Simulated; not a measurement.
input.yaml

```yaml
crystal:
  periodic: [false, false, false]
  atoms:
    - { symbol: "N", position_ang: [-0.539, -0.0386, 1.6939] }
    - { symbol: C, position_ang: [0.0301, 0.1236, 0.5646] }
    - { symbol: O, position_ang: [1.1027, 0.8859, 0.5413] }
    - { symbol: C, position_ang: [-0.2371, -0.5073, -0.7594] }
    - { symbol: O, position_ang: [0.0718, 0.2861, -1.8722] }
    - { symbol: H, position_ang: [-1.409, -0.5824, 1.5618] }
    - { symbol: H, position_ang: [1.2639, 1.2377, 1.4616] }
    - { symbol: H, position_ang: [-1.3507, -0.6743, -0.8167] }
    - { symbol: H, position_ang: [0.2131, -1.4605, -0.7837] }
    - { symbol: H, position_ang: [0.9373, 0.6786, -1.5882] }
basis:
  gaussian: { orbitals: def2-SVP }
hamiltonian:
  xc: pbe0
  dispersion: d4
relax:
  f_tol: 0.02
  max_steps: 50
```

Run as:

```bash
$ dft run input.yaml --threads 2 --pin off --max-ram 3072MiB --backend cpu --events-out ev --progress --plain --runs-dir out
```

Hardware: 2 threads of Intel(R) Xeon(R) 6975P-C (Granite Rapids) (shared host).

**Question.** Roughly how long does this run take, and how much memory?

**Answer.** 7.3 s, with a peak of 0.21 GiB, for 6 ionic steps.
